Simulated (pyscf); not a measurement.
## H/F exchange: H₃Si–GeH₃ + F–F → F–SiH₂–GeH₃ + HF

Gas phase, singlet surface, charge 0. Bonds broken: Si1–H4, F9–F10. Bonds formed: Si1–F10, H4–F9. Single points on ωB97X-D3(BJ)/def2-SVP structures (PySCF, gas phase).

Transition state (Å):

```xyz
10

Si    -1.0106    -0.6176    -0.2731
Ge     0.6924     0.7679    -1.2050
H     -1.3912    -1.6949    -1.2134
H     -2.0911     0.6638    -0.2534
H     -0.6228    -1.0963     1.0723
H      0.9805     1.9323    -0.2488
H      1.9684    -0.0680    -1.4013
H      0.2207     1.3155    -2.5580
F     -2.9014    -0.2386     0.2676
F     -4.1058    -1.2571     0.9536
```

One imaginary mode, 539i cm⁻¹; descent along it reached the two sides named.

```json
[
 {"bond": "Si1–H4", "change": "breaks", "reactant side (Å)": "1.492", "saddle": "1.676", "product side": "4.1"},
 {"bond": "F9–F10", "change": "breaks", "reactant side (Å)": "1.381", "saddle": "1.720", "product side": "2.8"},
 {"bond": "Si1–F10", "change": "forms", "reactant side (Å)": "3.6", "saddle": "3.4", "product side": "1.630"},
 {"bond": "H4–F9", "change": "forms", "reactant side (Å)": "3.2", "saddle": "1.320", "product side": "0.924"}
]
```

Electronic energies relative to the separated reactants (eV):

```csv
level,barrier,reaction energy,reverse barrier
ωB97X-D3(BJ)/def2-TZVP,0.84,-6.60,7.44
PBE/def2-TZVP,-0.41,-6.29,5.88
r²SCAN/def2-TZVP,-0.21,-6.58,6.37
B3LYP-D3(BJ)/def2-TZVP,0.14,-6.59,6.72
PBE0-D3(BJ)/def2-TZVP,0.29,-6.60,6.89
M06-2X/def2-TZVP,0.81,-6.92,7.73
ωB97M-D3(BJ)/def2-TZVP,0.71,-6.67,7.38
HF/def2-TZVP,2.53,-7.18,9.72
```

With ωB97M-D3(BJ)/def2-TZVP energies and thermal terms (ideal gas, 1 atm, RRHO with modes under 100 cm⁻¹ raised to 100, one conformer, R ln 2 for chiral ones without a mode under 150 cm⁻¹), in eV:

```json
[
 {"T (K)": "298", "ΔH‡": "0.67", "ΔG‡": "1.06", "ΔH": "-6.58", "ΔG": "-6.59"},
 {"T (K)": "600", "ΔH‡": "0.69", "ΔG‡": "1.45", "ΔH": "-6.57", "ΔG": "-6.60"},
 {"T (K)": "900", "ΔH‡": "0.72", "ΔG‡": "1.82", "ΔH": "-6.57", "ΔG": "-6.62"},
 {"T (K)": "1200", "ΔH‡": "0.74", "ΔG‡": "2.18", "ΔH": "-6.58", "ΔG": "-6.64"}
]
```

At PBE, r²SCAN this geometry lies under the reactants; that is no barrier but a single point on another level's saddle; such a level's own saddle, if it has one, was not sought. The saddle is no closed four-centre ring: Si1–F10 is still 3.4 Å long, and F9, which takes up H4, has a short contact with Si1 that neither side keeps. From the product side, F–SiH₂• + GeH₃• + HF lies, by one bond made or cut, 4.09 eV under this saddle at ωB97M-D3(BJ)/def2-TZVP. One saddle was located; it need not be the lowest between these sides. A restricted solution here is unstable towards spin polarisation, so biradical character is likely and single-reference numbers are less safe. Elements up to Kr have no core potential and no relativistic terms here.
